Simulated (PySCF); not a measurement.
Metal–ligand bonds in Hf(OCH3)3–Y. Isolated molecules, 0 K electronic values unless said otherwise. One relaxed conformer stands for each flexible species; it need not be the lowest. Multiplicities are imposed; where one is given, others were not computed. Strings in code marks are SMILES.

Level of theory: TPSSh-D3(BJ)/def2-TZVP // r2SCAN-D4/def2-SVP run with PySCF. 

```csv
species,coordination number,charge on the central atom (Mulliken) (e)
Y = Cl ([Hf(OCH3)3(Cl)]),4,1.45
Y = F,4,___
Y = OH ([Hf(OCH3)3(OH)]),4,1.53
free radical NH2 (`[NH2]`),–,–
free radical OCH3,–,–
```

### Question
Complete the blanks.

### Answer

- Y = F, charge on the central atom (Mulliken) (e): 1.55
